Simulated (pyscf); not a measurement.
PySCF, gas phase, ωB97X-D3(BJ)/def2-SVP geometries. Correlated levels are frozen-core, on RHF or UHF. ΔMP2 is the change of the MP2 total energy from the triple- to the quadruple-zeta basis.

How much does it cost (ΔH, 298 K, CCSD(T)/def2-TZVPP + ΔMP2(QZVPP)) to split cyclic C₂H₃N (SMILES [C]1CN1) [singlet] at its H–N bond into cyclic C₂H₂N (SMILES [C]1=NC1) [doublet] + H•?

H–N to cyclic C₂H₂N (SMILES [C]1=NC1) [doublet] + H•: 70.5 kcal/mol. The radicals are drawn with the spin at the cut bond; how far it spreads was not checked. cyclic C₂H₃N (SMILES [C]1CN1) [singlet] lies 74.8 kcal/mol over its isomer H₃C–C≡N, and others may lie lower still (electronic energy, ωB97M-D3(BJ)). cyclic C₂H₂N (SMILES [C]1=NC1) [doublet] lies 50.1 kcal/mol over its isomer •H₂C–C≡N, and others may lie lower still (electronic energy, ωB97M-D3(BJ)). The CCSD(T) − MP2 part came from the unnamed code, without density fitting, on the same reference.
